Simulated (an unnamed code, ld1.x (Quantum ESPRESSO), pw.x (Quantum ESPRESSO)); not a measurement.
## Equation-of-state test of one TM potential (At (Z = 85))

```json
{
  "Element": "astatine",
  "Generator": "ld1.x (Quantum ESPRESSO) 7.5",
  "Type": "norm-conserving Troullier–Martins (Kleinman–Bylander form)",
  "Functional": "LDA (PW92)",
  "Relativity": "scalar-relativistic",
  "Frozen core": "[Xe] 4f14 5d10",
  "Valence charge": "7",
  "Reference configuration": "6s2 6p5",
  "Partial waves": "6p (bound): rc 2.58 bohr; 6s (bound): rc 1.80 bohr",
  "Local potential": "the s channel",
  "Core correction": "a·sin(br)/r model core inside 1.70 bohr"
}
```

Crystal test: diamond At in pw.x 7.5, no spin, 8³ k-points, Fermi–Dirac smearing 0.01 Ry, cutoffs 70/280 Ry. The reference is all-electron LAPW (unnamed code) with the same functional, mesh and smearing; V0 and B0 come from Birch–Murnaghan fits to the pressures at five volumes. Errors are pseudo minus all-electron; Δ is the rms difference of the E(V) curves that follow from these fits, minima aligned, over ±6 % about the mean V0. Mesh and smearing are coarse, so the numbers serve the comparison and aren't converged zero-temperature values; the lattice is a test structure that the element need not adopt.

All-electron: a0 = 7.851 Å (V0 = 60.49 Å³/atom), B0 = 14.9 GPa.

**Question.** How far does the potential miss the all-electron equation of state?

**Answer.** mean pressure error (GPa): -3.92. The pressure does not cross zero within the volumes sampled, so no fit is given. This is a poor potential for the solid. The pseudo pressure rises with volume over the whole range, a mechanical instability.

```json
{"V (Å³/atom)": "57.437", "P all-electron (GPa)": "0.88", "P pseudo (GPa)": "-3.90"}
{"V (Å³/atom)": "58.949", "P all-electron (GPa)": "0.41", "P pseudo (GPa)": "-3.89"}
{"V (Å³/atom)": "60.460", "P all-electron (GPa)": "0.01", "P pseudo (GPa)": "-3.87"}
{"V (Å³/atom)": "61.971", "P all-electron (GPa)": "-0.34", "P pseudo (GPa)": "-3.84"}
{"V (Å³/atom)": "63.483", "P all-electron (GPa)": "-0.63", "P pseudo (GPa)": "-3.80"}
```

**Question.** At the middle volume, how do free energy and pressure move when the wave cutoff is lowered (ecutrho kept at four times it)?

**Answer.**

```json
{"cutoff (Ry)": "32", "shift of F (meV/atom)": "+68.4", "shift of P (GPa)": "-0.86"}
{"cutoff (Ry)": "42", "shift of F (meV/atom)": "+19.8", "shift of P (GPa)": "+0.01"}
{"cutoff (Ry)": "56", "shift of F (meV/atom)": "+8.9", "shift of P (GPa)": "-0.09"}
```

The run at the middle volume (29 k-points, 8 iterations) took about 41 s on one core of a shared host (Neoverse-V2, 32 threads, 247 GiB, load 15).
